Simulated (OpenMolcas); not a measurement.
**A workflow on CH3F (fluoromethane)**

We compute a single-point energy (HF/def2-TZVPP), then a single-point energy (CASSCF(14,11)/def2-TZVPP), then a single-point energy (CASPT2(14,11)/def2-TZVPP), then the energy of CH3F (fluoromethane). 

The results are computed with OpenMolcas 26.06.

## (1) The molecule

CH3F has 5 atoms, charge 0, and is taken as a singlet. SMILES: `CF`. The C1–H4 distance was set to 1.420 Å, away from the relaxed value.

Bond lengths: C1–F2 1.376 Å, C1–H3 1.092 Å, C1–H5 1.092 Å. Angles: F2–C1–H3 109.1°, F2–C1–H5 109.1°, H3–C1–H5 109.9°. A long bond or contact: C1–H4 1.420 Å.

## (2) The energy at HF/def2-TZVPP (run 1)

geom.xyz

```xyz
5

C     -0.034471    -0.196017     0.241726
F      1.110329    -0.939417     0.065326
H     -0.902471    -0.855817     0.175926
H     -0.104800     0.796000    -0.772000
H     -0.003571     0.279583     1.224626
```

step1.input

```
>>> EXPORT MOLCAS_PRINT=2

&GATEWAY
  BasLib=$CurrDir
  Coord=geom.xyz
  Basis=def2-TZVPP
  Group=NoSym

&SEWARD

&SCF
  PrOrbitals=1
```

The basis set def2-TZVPP is read from a file made from the Basis Set Exchange's data (not shown).

Started as:

```sh
$ export MOLCAS_MEM=1860
$ pymolcas step1.input > step1.log
```

The log of the run:

```text
--- Start Module: gateway ---
[...]
--- Stop Module: gateway /rc=_RC_ALL_IS_WELL_ ---
--- Start Module: seward ---
[...]
      Basis functions          104
--- Stop Module: seward /rc=_RC_ALL_IS_WELL_ ---
[...]
--- Start Module: scf ---
[...]
       Convergence after  10 Iterations
[...]
::    Total SCF energy                               -139.0586368784
[...]
      Total spin, S                                     0.0000000000
[...]
      Total electronic charge=   18.000000
      Total            charge=   -0.000000
[...]
      Dipole Moment (debye):
      Origin of the operator (angstrom)=    0.5779   -0.5872    0.1404
                   X= -1.6156E+00               Y=  8.0085E-01               Z=  5.1766E-01           Total=  1.8760E+00
      Quadrupole Moment (debye*angstrom):
[...]
--- Stop Module: scf /rc=_RC_ALL_IS_WELL_ ---
[...]
```

Wall time 8.7 s (1 thread of Arm Neoverse V1, shared host); peak memory 0.59 GiB.

## (3) The energy at CASSCF(14,11)/def2-TZVPP (run 2)

geom.xyz is that of step 2.

step2.input

```
&GATEWAY
BASLIB
$CurrDir
COORD
geom.xyz
BASIS
def2-TZVPP
GROUP
NoSym
&SEWARD
&RASSCF
FILEORB
$CurrDir/step1.ScfOrb
SPIN
1
NACTEL
14 0 0
INACTIVE
2
RAS2
11
ORBLISTING
Nothing
```

The basis set def2-TZVPP is read from a file made from the Basis Set Exchange's data (not shown).

Started as:

```sh
$ export MOLCAS_MEM=1860
$ pymolcas step2.input > step2.log
```

The log of the run:

```text
--- Start Module: gateway ---
[...]
--- Stop Module: gateway /rc=_RC_ALL_IS_WELL_ ---
--- Start Module: seward ---
[...]
      Basis functions          104
--- Stop Module: seward /rc=_RC_ALL_IS_WELL_ ---
[...]
--- Start Module: rasscf ---
[...]
      Number of active orbitals                 11
[...]
      Spin quantum number                      0.0
[...]
      Active orbitals                           11
[...]
      Number of CSFs                         32670
[...]
      Number of root(s) required                 1
[...]
 ###    WARNING: Large orbital rotation.                                     ###
 ###############################################################################
      Molecular orbital  12 of symmetry 1 MO space 2  weight is    0.139448
[...]
 ###    WARNING: Large orbital rotation.                                     ###
 ###############################################################################
      Molecular orbital  13 of symmetry 1 MO space 2  weight is    0.431734
[...]
 ###    WARNING: Large orbital rotation.                                     ###
 ###############################################################################
      Molecular orbital  18 of symmetry 1 MO space 3  weight is    0.248710
[...]
      Convergence after 17 iterations
[...]
      printout of CI-coefficients larger than  0.05 for root  1
      energy=    -139.164262
      conf/sym  11111111111     Coeff  Weight
             1  22222220000   0.96974 0.94039
             4  22222202000  -0.14216 0.02021
            93  22222020002  -0.06424 0.00413
           821  2u222d20u0d   0.06464 0.00418
          1186  22220220020  -0.08217 0.00675
      Natural orbitals and occupation numbers for root  1
      sym 1:   1.999660   1.983249   1.997829   1.996711   1.972200   1.977203   1.951004   0.051565   0.019327   0.028741
               0.022512
[...]
::    RASSCF root number  1 Total energy:   -139.16426199
[...]
      Total electronic charge=   18.000000
      Total            charge=   -0.000000
[...]
      Dipole Moment (debye):
      Origin of the operator (angstrom)=    0.5779   -0.5872    0.1404
                   X= -1.3386E+00               Y=  6.3023E-01               Z=  4.6495E-01           Total=  1.5508E+00
      Quadrupole Moment (debye*angstrom):
[...]
--- Stop Module: rasscf /rc=_RC_ALL_IS_WELL_ ---
[...]
```

Wall time 32 s (1 thread of Arm Neoverse V1, shared host); peak memory 0.59 GiB.

## (4) A single-point energy at CASPT2(14,11)/def2-TZVPP (run 3)

geom.xyz is that of step 3.

step3.input

```
&GATEWAY
 BasLib = $CurrDir
 Coord = geom.xyz
 Basis = def2-TZVPP
 Group = NoSym

&SEWARD

&RASSCF
 FileOrb = $CurrDir/step2.RasOrb
 Spin = 1
 Nactel = 14 0 0
 Inactive = 2
 Ras2 = 11
 OrbListing = Nothing

&CASPT2
 IPEA = 0.25
 Imaginary = 0.1
 Frozen = 2
```

The basis set def2-TZVPP is read from a file made from the Basis Set Exchange's data (not shown).

Started as:

```sh
$ export MOLCAS_MEM=1860
$ pymolcas step3.input > step3.log
```

The log of the run:

```text
--- Start Module: gateway ---
[...]
--- Stop Module: gateway /rc=_RC_ALL_IS_WELL_ ---
[...]
      Basis functions          104
[...]
--- Start Module: rasscf ---
[...]
      Number of active orbitals                 11
[...]
      Spin quantum number                      0.0
[...]
      Active orbitals                           11
[...]
      Number of CSFs                         32670
[...]
      Number of root(s) required                 1
[...]
      Convergence after  6 iterations
[...]
      printout of CI-coefficients larger than  0.05 for root  1
      energy=    -139.164262
      conf/sym  11111111111     Coeff  Weight
             1  22222220000   0.96974 0.94039
             4  22222202000  -0.14216 0.02021
            93  22222020002  -0.06425 0.00413
           821  2u222d20u0d   0.06465 0.00418
          1186  22220220020  -0.08217 0.00675
      Natural orbitals and occupation numbers for root  1
      sym 1:   1.999660   1.983247   1.997831   1.996712   1.972200   1.977199   1.951002   0.051566   0.019329   0.028740
               0.022514
[...]
::    RASSCF root number  1 Total energy:   -139.16426199
[...]
      Total electronic charge=   18.000000
      Total            charge=   -0.000000
[...]
      Dipole Moment (debye):
      Origin of the operator (angstrom)=    0.5779   -0.5872    0.1404
                   X= -1.3386E+00               Y=  6.3024E-01               Z=  4.6494E-01           Total=  1.5508E+00
      Quadrupole Moment (debye*angstrom):
[...]
--- Stop Module: rasscf /rc=_RC_ALL_IS_WELL_ ---
[...]
--- Start Module: caspt2 ---
[...]
 ###    WARNING: User changed nr of frozen orbitals.                         ###
 ###############################################################################
[...]
      E2 (Variational):          -0.3362688732
      Total energy:            -139.5005308624
[...]
      Reference weight:           0.93564
[...]
::    CASPT2 Root  1     Total energy:   -139.50053086
[...]
--- Stop Module: caspt2 /rc=_RC_ALL_IS_WELL_ ---
[...]
```

Wall time 31 s (1 thread of Arm Neoverse V1, shared host); peak memory 0.59 GiB.

## (5) A single-point energy at CASPT2[IPEA 0](14,11)/def2-TZVPP (run 4)

geom.xyz is that of step 4.

step4.inp

```
* CH3F CASPT2
&GATEWAY
BasLib
$CurrDir
Coord
geom.xyz
Basis
def2-TZVPP
Group
NoSym
&SEWARD
&RASSCF
FileOrb
$CurrDir/step2.RasOrb
Spin
1
Nactel
14 0 0
Inactive
2
Ras2
11
OrbListing
Nothing
&CASPT2
IPEA
0
Imaginary
0.1
Frozen
2
```

The basis set def2-TZVPP is read from a file made from the Basis Set Exchange's data (not shown).

Started as:

```sh
$ export MOLCAS_MEM=1860
$ pymolcas step4.inp > step4.log
```

The log of the run:

```text
--- Start Module: gateway ---
[...]
--- Stop Module: gateway /rc=_RC_ALL_IS_WELL_ ---
[...]
      Basis functions          104
[...]
--- Start Module: rasscf ---
[...]
      Number of active orbitals                 11
[...]
      Spin quantum number                      0.0
[...]
      Active orbitals                           11
[...]
      Number of CSFs                         32670
[...]
      Number of root(s) required                 1
[...]
      Convergence after  6 iterations
[...]
      printout of CI-coefficients larger than  0.05 for root  1
      energy=    -139.164262
      conf/sym  11111111111     Coeff  Weight
             1  22222220000   0.96974 0.94039
             4  22222202000  -0.14216 0.02021
            93  22222020002  -0.06425 0.00413
           821  2u222d20u0d   0.06465 0.00418
          1186  22220220020  -0.08217 0.00675
      Natural orbitals and occupation numbers for root  1
      sym 1:   1.999660   1.983247   1.997831   1.996712   1.972200   1.977199   1.951002   0.051566   0.019329   0.028740
               0.022514
[...]
::    RASSCF root number  1 Total energy:   -139.16426199
[...]
      Total electronic charge=   18.000000
      Total            charge=   -0.000000
[...]
      Dipole Moment (debye):
      Origin of the operator (angstrom)=    0.5779   -0.5872    0.1404
                   X= -1.3386E+00               Y=  6.3024E-01               Z=  4.6494E-01           Total=  1.5508E+00
      Quadrupole Moment (debye*angstrom):
[...]
--- Stop Module: rasscf /rc=_RC_ALL_IS_WELL_ ---
[...]
--- Start Module: caspt2 ---
[...]
 ###    WARNING: User changed nr of frozen orbitals.                         ###
 ###############################################################################
[...]
      E2 (Variational):          -0.3373966851
      Total energy:            -139.5016586744
[...]
      Reference weight:           0.93494
[...]
::    CASPT2 Root  1     Total energy:   -139.50165867
[...]
--- Stop Module: caspt2 /rc=_RC_ALL_IS_WELL_ ---
[...]
```

Wall time 31 s (1 thread of Arm Neoverse V1, shared host); peak memory 0.59 GiB.

## (6) Outcome

| quantity | value |
| --- | --- |
| run 1, HF/def2-TZVPP: total energy | -139.05864 Eh |
| run 1, HF/def2-TZVPP: dipole moment | 1.88 D |
| run 1, HF/def2-TZVPP: HOMO energy | -12.96 eV |
| run 1, HF/def2-TZVPP: LUMO energy | 3.68 eV |
| run 1, HF/def2-TZVPP: HOMO–LUMO gap | 16.63 eV |
| run 2, CASSCF(14,11)/def2-TZVPP: total energy | -139.16426 Eh |
| run 2, CASSCF(14,11)/def2-TZVPP: dipole moment (CASSCF density) | 1.55 D |
| run 3, CASPT2(14,11)/def2-TZVPP: total energy | -139.50053 Eh |
| run 3, CASPT2(14,11)/def2-TZVPP: dipole moment (CASSCF density) | 1.55 D |
| run 4, CASPT2[IPEA 0](14,11)/def2-TZVPP: total energy | -139.50166 Eh |
| run 4, CASPT2[IPEA 0](14,11)/def2-TZVPP: dipole moment (CASSCF density) | 1.55 D |

Mulliken charges (run 2, CASSCF(14,11)/def2-TZVPP) run from -0.24 on F2 to +0.09 on C1; they depend strongly on the basis. Mulliken charges (run 4, CASPT2[IPEA 0](14,11)/def2-TZVPP) of the CASSCF density run from -0.24 on F2 to +0.09 on C1; they depend strongly on the basis.
